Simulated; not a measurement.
We consider B12P2 (R-3m, No. 166; cell taken from a computed entry), described by PBEsol (plane waves, PAW).

Run with plane-wave cutoff 520 eV, 8×8×8 k mesh, scalar-relativistic PAW data made under PBE.

Computed at the level's own relaxed cell.

What does this level give for the Voigt–Reuss–Hill bulk modulus, polycrystal shear modulus (Hill average), Young modulus and Poisson ratio?


* **Voigt–Reuss–Hill bulk modulus**: 205 GPa
* **polycrystal shear modulus (Hill average)**: 190 GPa
* **Young modulus**: 436 GPa
* **Poisson ratio**: 0.146

Note: the relaxation could not lower the start's symmetry, so the cell can be a saddle point above a distorted one.

Elastic constants are with the ions relaxed.

Computed values are for the static lattice.

It cost very roughly 30 core-minutes of CPU time.
